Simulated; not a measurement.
Reactions of `FC1=CCCC1`.

Calculated with an electronic-structure code (gas phase, PBE0-D4/def2-TZVP geometries, no zero-point term in ΔE). CBS: MP2 limit from def2 TZ/QZ plus the TZ coupled-cluster correction, frozen cores. This one scheme is used for every species, atoms too. Functionals use def2-TZVPP. Open shells (•) are unrestricted, without spin–orbit coupling. Spin–orbit coupling would lower the free atoms: a little for C, F. One conformer a species, not always the lowest.

```
                                 reaction  r2SCAN-D4 (kcal/mol)
               `FC1=CCCC1` → `C=CC(=C)CF`                  16.6
`FC1=CCCC1` + `C#N` → `N#CC1=CCCC1` + H–F                 -18.6
      `FC1=CCCC1` + H₂ → `C1=CCCC1` + H–F                 -17.6
               `FC1=CCCC1` → `C=C=C(F)CC`                  28.6
              `FC1=CCCC1` → `C#CC(C)(C)F`                  29.4
           `FC1=CCCC1` → 5 C• + F• + 7 H•                1337.2
              `FC1=CCCC1` → `CC1=C(F)C1C`                  47.5
                `FC1=CCCC1` → `FC1C=CCC1`                  -0.4
               `FC1=CCCC1` → `CC=C=C(C)F`                  25.2
              `FC1=CCCC1` → `CC1=C(F)CC1`                  18.5
```

**Question.** Give the CCSD(T)/CBS values in the same order. (Estimate.)

**Answer.** The calculation gave: 15.7, -19.8, -22.6, 30.2, 25.9, 1328.9, 49.8, -1.6, 27.6, 19.2 kcal/mol.

Largest T1 diagnostic: 0.014, for `C#N`.

Wall-clock times of runs on species here: CCSD(T)/def2-TZVPP single point (13 runs), 0.1 s to 11 min each. They ran on 2 to 4 threads of various AMD EPYC, Arm Neoverse and Intel Xeon processors (where recorded), plus one NVIDIA H100 GPU for one of the runs. Some shared hosts and GPUs; development build.
